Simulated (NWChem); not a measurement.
Isomers of C₄H₈, each optimised at PBE0/def2-SVP with NWChem, gas phase unless a solvent is named. Flexible species stand in one conformer each, which need not be the lowest.  Relative energies count from the lowest isomer at each level and are electronic, without zero-point energy, on those geometries.

A: C=CCC
B: CC1CC1
C: CC(=C)C
D: C1CCC1

| quantity | A | B | C | D |
|---|---|---|---|---|
| relative energy, PBE/def2-TZVP (kcal/mol) | … | 7.3 | 0.0 | 8.0 |
| relative energy, CAM-B3LYP/def2-TZVP (kcal/mol) | … | 8.8 | 0.0 | 9.5 |
| dipole (D), PBE0/def2-SVP | … | 0.14 | 0.59 | 0.00 |

Problem. Fill in the missing entries.

Solution. 
- relative energy, PBE/def2-TZVP (kcal/mol), A: 4.0
- relative energy, CAM-B3LYP/def2-TZVP (kcal/mol), A: 3.6
- dipole (D), PBE0/def2-SVP, A: 0.39
